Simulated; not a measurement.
Reaction (SMILES): O=CC -> C[C-]=O + H+

Wanted: gas-phase deprotonation energy (electronic) at the CHO carbon, in kcal/mol. This gives the acetyl anion; acetaldehyde's most acidic site is the methyl group, which gives the more stable enolate. Terms: spin-orbit terms left out; non-relativistic; dispersion terms only where a functional's name holds one; frozen cores in correlated levels; six Cartesian d functions in 6-31G* and its kin unless marked 5d. First-principles rows: single points at B3LYP-D3(BJ) geometries. Sets without +, aug- or the D of def2-TZVPD hold no diffuse functions, which anions need.

```tsv
species	coefficient	E at MP2/6-31G*, Eh	E at PBE0/def2-TZVPD, Eh
CC=O	-1	-153.34623	-153.71381
C[C-]=O	+1	-152.66669	-153.07029
H+	+1	0.00000	0.00000
```

 1 Eh = 627.5095 kcal/mol.

Work the quantity out at each level.


- MP2/6-31G*: the sum of coefficient times E is 0.67954 Eh, or 426.42 kcal/mol. Result: 426.4 kcal/mol.
- PBE0/def2-TZVPD: the sum of coefficient times E is 0.64352 Eh, or 403.81 kcal/mol. Result: 403.8 kcal/mol.
